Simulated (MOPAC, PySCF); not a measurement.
cyclo[24]carbon `C1#CC#CC#CC#CC#CC#CC#CC#CC#CC#CC#CC#C1`, neutral singlet in the gas phase. The geometry has D12h symmetry (within 0.05 Å) and had no frequency check at the DFT level, so a distortion to lower symmetry isn't ruled out.

Cartesian coordinates (Å):
```xyz
24

C     -4.7673     1.3512    -0.0075
C     -4.2901     2.4795    -0.0069
C     -3.4531     3.5538    -0.0057
C     -2.4756     4.2924    -0.0042
C     -1.2136     4.8042    -0.0023
C      0.0022     4.9551    -0.0004
C      1.3511     4.7673     0.0017
C      2.4795     4.2900     0.0035
C      3.5537     3.4530     0.0052
C      4.2923     2.4755     0.0064
C      4.8041     1.2135     0.0073
C      4.9551    -0.0023     0.0077
C      4.7674    -1.3511     0.0075
C      4.2902    -2.4795     0.0068
C      3.4531    -3.5538     0.0056
C      2.4756    -4.2924     0.0042
C      1.2136    -4.8042     0.0023
C     -0.0022    -4.9550     0.0004
C     -1.3511    -4.7672    -0.0017
C     -2.4794    -4.2900    -0.0035
C     -3.5537    -3.4530    -0.0052
C     -4.2923    -2.4755    -0.0064
C     -4.8042    -1.2135    -0.0073
C     -4.9551     0.0023    -0.0077
```
Charge 0, spin multiplicity 1.

All levels are single points at this geometry (CAM-B3LYP-D3(BJ)/def2-SVP); Pople sets use spherical d functions. Orbital energies aren't observables, and empty levels follow the basis.

| level | HOMO (eV) | LUMO (eV) | gap (eV) | dipole (D) | vertical IE, Delta-SCF (eV) |
|---|---|---|---|---|---|
| CAM-B3LYP-D3(BJ)/def2-SVP in PySCF | -7.42 | -2.91 | 4.51 | 0.00 | 7.89 |
| PBE-D3(BJ)/def2-SVP in PySCF | -5.65 | -4.41 | 1.24 | 0.00 | 7.21 |
| PBE0-D3(BJ)/def2-SVP in PySCF | -6.51 | -3.93 | 2.58 | 0.00 | 7.63 |
| B3LYP/6-31G* in PySCF | -5.94 | -3.63 | 2.30 | 0.00 | 7.17 |
| PBE/6-31G* in PySCF | -5.36 | -4.14 | 1.23 | 0.01 | 6.95 |
| HF/6-31G* in PySCF | -8.08 | -0.46 | 7.62 | 0.00 | 7.67 |
| PM3 in MOPAC | -8.82 | -1.73 | 7.10 | 0.00 | – |
| PM6 in MOPAC | -9.30 | -1.98 | 7.31 | 0.00 | – |
| PM7 in MOPAC | -9.24 | -2.13 | 7.11 | 0.00 | – |
